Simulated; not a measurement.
# C2H7Al (SMILES [CH3][AlH][CH3]): B97/6-31++G(d,p) (sfX2C, spherical functions, accuracy low)

What is the vertical ionisation energy of C2H7Al at B97/6-31++G** (sfX2C, spherical functions, accuracy low)? 

Program for the calculation: unnamed code.

4 further runs of the same task are left out: 1 for a known fault of the program, 2 that didn't finish, 1 set aside as unsound or not needed.

## Step 1: The structure to begin with

C2H7Al: 10 atoms, total charge 0, spin state singlet. SMILES: `[CH3][AlH][CH3]`. Geometry: relaxed at PBE0-D4/def2-TZVP.

Bond lengths: C1–Al2 1.954 Å, Al2–C3 1.954 Å, C1–H4 1.095 Å, C1–H5 1.092 Å, C1–H6 1.096 Å, Al2–H7 1.595 Å, C3–H8 1.093 Å, C3–H9 1.095 Å, C3–H10 1.096 Å. Some angles: C1–Al2–C3 121.2°, C1–Al2–H7 120.2°, C3–Al2–H7 118.5°, Al2–C1–H4 111.1°, Al2–C1–H5 113.4°, Al2–C1–H6 110.4°, Al2–C3–H8 113.4°, Al2–C3–H9 111.0°, Al2–C3–H10 110.5°, H4–C1–H5 108.0°.

## Step 2: Energy and gradient at B97/6-31++G(d,p) (sfX2C, spherical functions, accuracy low)

The input, in.yaml:

```yaml
crystal:
  periodic: [false, false, false]
  atoms:
    - {symbol: C, position_ang: [-1.219100, 0.923600, -0.783300]}
    - {symbol: Al, position_ang: [0.496800, 0.021800, -0.536400]}
    - {symbol: C, position_ang: [0.903900, -0.949000, 1.109700]}
    - {symbol: H, position_ang: [-2.054000, 0.233200, -0.621200]}
    - {symbol: H, position_ang: [-1.337000, 1.368500, -1.773800]}
    - {symbol: H, position_ang: [-1.340300, 1.723700, -0.043600]}
    - {symbol: H, position_ang: [1.605700, 0.078800, -1.681200]}
    - {symbol: H, position_ang: [0.069000, -0.980000, 1.814000]}
    - {symbol: H, position_ang: [1.201900, -1.980900, 0.894300]}
    - {symbol: H, position_ang: [1.756300, -0.490900, 1.624500]}
basis:
  gaussian:
    orbitals: 6-31++G_st__st_-spherical.json
hamiltonian:
  xc: {name: B97}
  pseudopotentials: {relativity: scalar}
accuracy: low
output: {forces: true}
```

The basis set 6-31++G** is read from a file made from the Basis Set Exchange's data (not shown).

On the command line:

```
$ dft run in.yaml --threads 1 --pin off --max-ram 2610MiB --events-out events.jsonl --progress --plain --runs-dir runs
```

Standard output:

```text
Warning: RAYON_NUM_THREADS=1 ignored (pool sized by the plan → 1); use --threads N
Functional definition: B97
  name "B97"
  parameter cx = 0.1943
  parameter cx0 = 0.8094
  parameter cx1 = 0.5073
  parameter cx2 = 0.7481
  parameter css0 = 0.1737
  parameter css1 = 2.3487
  parameter css2 = -2.4868
  parameter cos0 = 0.9454
  parameter cos1 = 0.7471
  parameter cos2 = -4.5961
  exchange = spin_sum(e_x_unif_s*poly(b97_u_x, cx0, cx1, cx2)) + cx*exact_x
  correlation = spin_sum(e_c_pw_same_spin*poly(b97_u_same, css0, css1, css2))
      + integral(e_c_pw_opposite_spin*poly(b97_u_opposite, cos0, cos1, cos2))
923 factors; integrals over basis functions are off by at most 1.2e-3 eV
mean field evaluation 1: about -8780.9243 eV, gradient 7.6e1 eV
mean field evaluation 2: about -8772.6345 eV, gradient 8.6e1 eV
mean field evaluation 4: about -8795.0394 eV, gradient 1.4e0 eV
mean field evaluation 8: about -8795.0469 eV, gradient 2.7e-2 eV
mean field -8795.04693662 eV, -323.2120134238 hartree, gradient 4.3e-5 eV, S^2 0.000000; 0 other end points of the search recorded, 0 dependent functions left out
the calculation of the forces begins
reference -8795.04698404 eV, -323.2120151666 hartree; 16, 16 occupied and 84, 84 virtual orbitals, 923 factors
Total energy: -8795.04698404 eV, -323.2120151666 hartree
Relativity: scalar
Atom 0 at    -1.219100     0.923600    -0.783300 Å, force    -0.062994     0.041619    -0.014303 eV/Å
Atom 1 at     0.496800     0.021800    -0.536400 Å, force     0.129431     0.008060    -0.150768 eV/Å
Atom 2 at     0.903900    -0.949000     1.109700 Å, force     0.032802    -0.040033     0.062084 eV/Å
Atom 3 at    -2.054000     0.233200    -0.621200 Å, force    -0.132182    -0.091208     0.018519 eV/Å
Atom 4 at    -1.337000     1.368500    -1.773800 Å, force    -0.028164     0.069220    -0.145362 eV/Å
Atom 5 at    -1.340300     1.723700    -0.043600 Å, force    -0.032130     0.119226     0.097897 eV/Å
Atom 6 at     1.605700     0.078800    -1.681200 Å, force     0.048953     0.002067    -0.049091 eV/Å
Atom 7 at     0.069000    -0.980000     1.814000 Å, force    -0.119253    -0.010433     0.110175 eV/Å
Atom 8 at     1.201900    -1.980900     0.894300 Å, force     0.042282    -0.152525    -0.016215 eV/Å
Atom 9 at     1.756300    -0.490900     1.624500 Å, force     0.121255     0.054007     0.087066 eV/Å
Dipole moment:    -0.091394    -0.005283     0.097012 e Å
```

Run time: 13 s. Hardware: 1 thread of Arm Neoverse N1, shared host; peak memory 0.29 GiB.

## Step 3: The doublet cation, same level

in.yaml, as its differences from that of step 2:

```diff
@@ -16,2 +16,4 @@
     orbitals: 6-31++G_st__st_-spherical.json
+accuracy: low
+total_charge: 1
 hamiltonian:
@@ -19,3 +21,5 @@
   pseudopotentials: {relativity: scalar}
-accuracy: low
 output: {forces: true}
+magnetization:
+  spin_polarized: true
+  initial_magnetization: 1
```

The basis set 6-31++G** is read from a file made from the Basis Set Exchange's data (not shown).

On the command line:

```
$ dft run in.yaml --threads 1 --pin off --max-ram 2610MiB --events-out events.jsonl --progress --plain --runs-dir runs
```

Standard output:

```text
Warning: RAYON_NUM_THREADS=1 ignored (pool sized by the plan → 1); use --threads N
Functional definition: B97
  name "B97"
  parameter cx = 0.1943
  parameter cx0 = 0.8094
  parameter cx1 = 0.5073
  parameter cx2 = 0.7481
  parameter css0 = 0.1737
  parameter css1 = 2.3487
  parameter css2 = -2.4868
  parameter cos0 = 0.9454
  parameter cos1 = 0.7471
  parameter cos2 = -4.5961
  exchange = spin_sum(e_x_unif_s*poly(b97_u_x, cx0, cx1, cx2)) + cx*exact_x
  correlation = spin_sum(e_c_pw_same_spin*poly(b97_u_same, css0, css1, css2))
      + integral(e_c_pw_opposite_spin*poly(b97_u_opposite, cos0, cos1, cos2))
923 factors; integrals over basis functions are off by at most 1.2e-3 eV
mean field evaluation 1: about -8760.2334 eV, gradient 6.9e1 eV
mean field evaluation 2: about -8729.8695 eV, gradient 8.8e1 eV
mean field evaluation 4: about -8783.6418 eV, gradient 1.3e1 eV
mean field evaluation 8: about -8785.1860 eV, gradient 3.8e-1 eV
mean field evaluation 16: about -8785.2703 eV, gradient 9.4e-3 eV
mean field evaluation 32: about -8785.2703 eV, gradient 1.0e-5 eV
mean field -8785.27034114 eV, -322.8527301669 hartree, gradient 1.0e-5 eV, S^2 0.758986; 3 other end points of the search recorded, 0 dependent functions left out
the calculation of the forces begins
reference -8785.27039627 eV, -322.8527321929 hartree; 16, 15 occupied and 84, 85 virtual orbitals, 923 factors
Total energy: -8785.27039627 eV, -322.8527321929 hartree
Relativity: scalar
Atom 0 at    -1.219100     0.923600    -0.783300 Å, force    -2.691847     0.949283     0.655922 eV/Å
Atom 1 at     0.496800     0.021800    -0.536400 Å, force     1.973607     0.080341    -2.014152 eV/Å
Atom 2 at     0.903900    -0.949000     1.109700 Å, force    -0.227226    -1.116966     2.608086 eV/Å
Atom 3 at    -2.054000     0.233200    -0.621200 Å, force     0.178021    -0.440482     0.115956 eV/Å
Atom 4 at    -1.337000     1.368500    -1.773800 Å, force     0.893664    -0.239621    -0.520131 eV/Å
Atom 5 at    -1.340300     1.723700    -0.043600 Å, force     0.435893    -0.009682     0.320515 eV/Å
Atom 6 at     1.605700     0.078800    -1.681200 Å, force    -0.280429    -0.004458     0.268216 eV/Å
Atom 7 at     0.069000    -0.980000     1.814000 Å, force    -0.278784     0.151981    -0.101156 eV/Å
Atom 8 at     1.201900    -1.980900     0.894300 Å, force    -0.160479    -0.107770    -0.891471 eV/Å
Atom 9 at     1.756300    -0.490900     1.624500 Å, force     0.157579     0.737372    -0.441786 eV/Å
Dipole moment:    -0.188032    -0.008331     0.198957 e Å
```

Run time: 56 s. Hardware: 1 thread of Arm Neoverse N1, shared host; peak memory 0.33 GiB.

## Step 4: Outcome

At B97/6-31++G** (sfX2C, spherical functions, accuracy low):

```
                                          quantity          value
                      singlet C2H7Al: total energy  -323.21202 Eh
                     singlet C2H7Al: dipole moment         0.64 D
          singlet C2H7Al: largest force on an atom     0.199 eV/Å
                      doublet cation: total energy  -322.85273 Eh
                              doublet cation: ⟨S²⟩          0.759
          doublet cation: largest force on an atom     2.929 eV/Å
vertical ionisation energy (to the doublet cation)       9.777 eV
```

**Reading.** The vertical ionisation energy comes to 9.78 eV (943 kJ/mol). The accuracy setting (singlet C2H7Al) is loose, so the last digits carry no meaning. The accuracy setting (doublet cation) is loose, so the last digits carry no meaning.
